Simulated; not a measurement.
## Abstraction of F: C3H5F + CH3 → C3H5 + CH3F

Species: C3H5F (allyl fluoride) `C=CCF`, singlet; CH3 (methyl radical) `[CH3]`, doublet; C3H5 `[CH2]C=C`, doublet; CH3F (fluoromethane) `CF`, singlet. A radical takes F: the energy is the difference in strength between two C–F bonds in different surroundings.

Shapes, held fixed at every level: PBE0-D4/def2-TZVP. Flexible molecules stand in one conformer, not always the lowest. Programs: an electronic-structure code. Electronic energies: no zero-point or thermal term.

```csv
level,kind,ΔE (kJ/mol),core time (sum over the molecules)
PBE-D4/def2-TZVPP,GGA,-68.9,10 s
r2SCAN-D4/def2-TZVPP,meta-GGA,-66.2,20 s
B3LYP-D4/def2-TZVPP,global hybrid,-67.1,13 s
PBE0-D4/def2-TZVPP,global hybrid,-65.8,10 s
wB97M-V/def2-TZVPP,range-separated hybrid,-60.3,37 s
wB97X-V/def2-TZVPP,range-separated hybrid,-62.5,28 s
B2PLYP/def2-TZVPP,double hybrid,-60.3,16 s
```

B2PLYP/def2-TZVPP gives ΔE = -60.3 kJ/mol; the levels span -68.9 to -60.3. The median of the levels is -65.8. No measured value is set beside it here. Spin contamination: C3H5 (⟨S²⟩ up to 0.95). Open shells run unrestricted. Core time is wall time times threads, on shared x86 and Arm servers, and rough.

Time and hardware: 32 timed runs behind this (inputs of 4 to 9 atoms) took 0.35 to 70 s of wall time each (median 2.3 s), on 1 to 2 threads of AMD EPYC 9R45 (Zen 5), where recorded. Some hosts were shared, and the program was a development build.
